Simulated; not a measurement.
in.yaml

```yaml
crystal:
  periodic: [false, false, false]
  atoms:
    - {symbol: Ge, position_ang: [0.000000, -0.250672, 0.683888]}
    - {symbol: O, position_ang: [0.000000, 1.401313, 0.177319]}
    - {symbol: S, position_ang: [0.000000, -0.131339, -1.637755]}
basis:
  gaussian: {orbitals: cc-pVDZ}
magnetization: {spin_polarized: false, initial_magnetization: 4}
correlation: {method: fic_mrcisd_q, electrons: outside_noble_gas, active_space: {window: {electrons: 12, orbitals: 10}, shells: [{species: Ge, l: s, shell: 4}, {species: Ge, l: p, shell: 4}, {species: O, l: p, shell: 2}, {species: S, l: p, shell: 3}]}}
```

```sh
$ dft run in.yaml --threads 1 --pin off --events-out ev --progress --plain --max-ram 2393MiB
```

(1) Roughly how long does this take on 1 thread of AMD EPYC 7B13, shared host, and how much host memory?

```
1157 factors; integrals over basis functions are off by at most 1.9e-7 eV
mean field evaluation 1: about -69316.6095 eV, gradient 4.2e1 eV
mean field evaluation 2: about -69316.6636 eV, gradient 4.2e1 eV
mean field evaluation 4: about -69318.9168 eV, gradient 3.0e1 eV
mean field evaluation 8: about -69322.7108 eV, gradient 2.8e0 eV
mean field evaluation 16: about -69323.0557 eV, gradient 2.5e-1 eV
mean field evaluation 32: about -69322.9152 eV, gradient 1.4e-1 eV
mean field evaluation 64: about -69322.9347 eV, gradient 1.2e-5 eV
mean field evaluation 96: about -69323.0551 eV, gradient 8.4e-2 eV
mean field evaluation 128: about -69322.9081 eV, gradient 4.6e-1 eV
mean field evaluation 160: about -69322.7232 eV, gradient 3.7e0 eV
mean field evaluation 192: about -69323.0570 eV, gradient 1.5e-1 eV
mean field evaluation 224: about -69322.9339 eV, gradient 6.3e-2 eV
mean field evaluation 256: about -69318.7376 eV, gradient 2.8e1 eV
mean field evaluation 288: about -69320.1485 eV, gradient 2.9e0 eV
mean field evaluation 320: about -69322.6006 eV, gradient 2.3e-3 eV
mean field evaluation 352: about -69323.0575 eV, gradient 1.5e-3 eV
mean field -69323.05752359 eV, -2547.5753751358 hartree, gradient 2.2e-6 eV, S^2 6.000000; 20 other end points of the search recorded, 0 dependent functions left out
reference -69323.05752359 eV, -2547.5753751358 hartree; 30, 26 occupied and 29, 33 virtual orbitals, 1157 factors
state -69325.20279250 eV, -2547.6542123144 hartree
contracted CI cycle   1: correlation 0.00000000 eV, 0.0000000000 hartree, residual 2.62e1 eV
contracted CI cycle   2: correlation -7.35600740 eV, -0.2703282861 hartree, residual 4.37e0 eV
contracted CI cycle   3: correlation -7.60100053 eV, -0.2793316175 hartree, residual 1.06e0 eV
contracted CI cycle   4: correlation -7.61590696 eV, -0.2798794185 hartree, residual 3.00e-1 eV
contracted CI cycle   5: correlation -7.61711640 eV, -0.2799238648 hartree, residual 8.39e-2 eV
contracted CI cycle   6: correlation -7.61721105 eV, -0.2799273431 hartree, residual 2.51e-2 eV
contracted CI cycle   7: correlation -7.61721943 eV, -0.2799276510 hartree, residual 7.37e-3 eV
contracted CI cycle   8: correlation -7.61722018 eV, -0.2799276786 hartree, residual 2.30e-3 eV
contracted CI cycle   9: correlation -7.61722025 eV, -0.2799276811 hartree, residual 7.71e-4 eV
state -69325.20279250 eV, -2547.6542123144 hartree; corrected -69333.66668916 eV, -2547.9652547793 hartree
Total energy: -69333.66668916 eV, -2547.9652547793 hartree
Checks for a lower state left out: starts, orbital_swaps
```

Natural occupations: 1.9830 1.9309 1.9133 1.9040 1.0878 1.0622 1.0447 1.0076 0.0370 0.0295.

## Answers

(1) 55 s wall and 0.6 GiB.
